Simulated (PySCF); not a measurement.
CH₃F, charge -1, doublet, at the geometry of the source list (a state made from the parent by changing its charge; the spin is typed, not shown lowest) (in this run its highest filled SCF level lies above zero, so its values depend strongly on the basis, on diffuse functions most of all), with bond 4-1 at 1.5 times its length; HF/def2-SV(P) (PySCF).

Input for PySCF:
```python
from pyscf import gto, scf

mol = gto.M(
    atom='''
C    -0.06860000    0.01030000    0.00720000
F     1.27240000   -0.19110000   -0.13290000
H    -0.32610000   -0.14440000    1.05580000
H    -0.40205000    1.54435000   -0.45405000
H    -0.58680000   -0.70780000   -0.62980000
''',
    basis='def2-sv(p)',
    charge=-1,
    spin=1,
    verbose=4,
)

mf = scf.UHF(mol)
mf.kernel()
mo_i, mo_e, stable_i, stable_e = mf.stability(internal=True, external=True, return_status=True, nroots=6, tol=1e-6)
print('internally stable:', stable_i, ' externally stable:', stable_e)
if not stable_i:
    umf = mf.copy()
    umf.scf_summary = {}
    umf.kernel(umf.make_rdm1(mo_i, mf.mo_occ))
```

Task: Predict the main parts of the log of this PySCF run.

Result: 
```
PySCF version 2.14.0

[INPUT] verbose = 4
[INPUT] num. atoms = 5
[INPUT] num. electrons = 19
[INPUT] charge = -1
[INPUT] spin (= nelec alpha-beta = 2S) = 1
[INPUT] symmetry False subgroup None
[INPUT] Mole.unit = angstrom
[INPUT] Symbol           X                Y                Z      unit          X                Y                Z       unit  Magmom
[INPUT]  1 C     -0.068600000000   0.010300000000   0.007200000000 AA   -0.129635212145   0.019464179083   0.013606028097 Bohr   0.0
[INPUT]  2 F      1.272400000000  -0.191100000000  -0.132900000000 AA    2.404487520897  -0.361126662404  -0.251144601955 Bohr   0.0
[INPUT]  3 H     -0.326100000000  -0.144400000000   1.055800000000 AA   -0.616239689221  -0.272876452387   1.995172842316 Bohr   0.0
[INPUT]  4 H     -0.402050000000   1.544350000000  -0.454050000000 AA   -0.759764388381   2.918398540472  -0.858030146859 Bohr   0.0
[INPUT]  5 H     -0.586800000000  -0.707800000000  -0.629800000000 AA   -1.108891289895  -1.337548150967  -1.190149513251 Bohr   0.0

nuclear repulsion = 36.2226038360041
number of shells = 18
number of NR pGTOs = 60
number of NR cGTOs = 34
basis = def2-sv(p)
ecp = {}

******** <class 'pyscf.scf.uhf.UHF'> ********
method = UHF
initial guess = minao
damping factor = 0
level_shift factor = 0
DIIS = <class 'pyscf.scf.diis.CDIIS'>
diis_start_cycle = 1
diis_space = 8
diis_damp = 0
SCF conv_tol = 1e-09
SCF conv_tol_grad = None
SCF max_cycles = 50
direct_scf = True
direct_scf_tol = 1e-13
number electrons alpha = 10  beta = 9
Set gradient conv threshold to 3.16228e-05
init E= -138.626911992003

cycle= 1 E= -138.693544005971  delta_E= -0.0666  |g|= 0.307  |ddm|= 3.09
cycle= 2 E= -138.729274436817  delta_E= -0.0357  |g|= 0.157  |ddm|= 0.383
cycle= 3 E= -138.737817860687  delta_E= -0.00854  |g|= 0.0307  |ddm|= 0.139
cycle= 4 E= -138.738858329939  delta_E= -0.00104  |g|= 0.00987  |ddm|= 0.168
cycle= 5 E= -138.739094670113  delta_E= -0.000236  |g|= 0.00484  |ddm|= 0.138
cycle= 6 E= -138.739183038198  delta_E= -8.84e-05  |g|= 0.00234  |ddm|= 0.117
cycle= 7 E= -138.73920526793  delta_E= -2.22e-05  |g|= 0.00109  |ddm|= 0.0614
cycle= 8 E= -138.739209147312  delta_E= -3.88e-06  |g|= 0.000434  |ddm|= 0.024
cycle= 9 E= -138.739209636612  delta_E= -4.89e-07  |g|= 0.000191  |ddm|= 0.00458
cycle= 10 E= -138.739209751001  delta_E= -1.14e-07  |g|= 8.15e-05  |ddm|= 0.00161
cycle= 11 E= -138.739209777714  delta_E= -2.67e-08  |g|= 2.74e-05  |ddm|= 0.00104
cycle= 12 E= -138.739209780693  delta_E= -2.98e-09  |g|= 1.04e-05  |ddm|= 0.000453
cycle= 13 E= -138.739209781026  delta_E= -3.33e-10  |g|= 5.18e-06  |ddm|= 0.000188
Extra cycle  E= -138.739209781059  delta_E= -3.31e-11  |g|= 3.25e-06  |ddm|= 3.2e-05
converged SCF energy = -138.739209781059  <S^2> = 0.76066903  2S+1 = 2.0106407
uhf_internal: lowest eigs of H = [0.21369236 0.28933749 0.33389436 0.35923426 0.52074064 0.58885314]
<class 'pyscf.scf.uhf.UHF'> wavefunction is stable in the internal stability analysis
uhf_real2complex: lowest eigs of H = [0.12418354 0.1599389  0.18214844 0.2467537  0.30316856 0.32058618]
<class 'pyscf.scf.uhf.UHF'> wavefunction is stable in the real -> complex stability analysis
uhf_external: lowest eigs of H = [2.45063551e-08 1.13072037e-01 1.49061301e-01 1.67431991e-01
 2.03542185e-01 2.73408954e-01]
<class 'pyscf.scf.uhf.UHF'> wavefunction is stable in the UHF/UKS -> GHF/GKS stability analysis
internally stable: True  externally stable: True
```
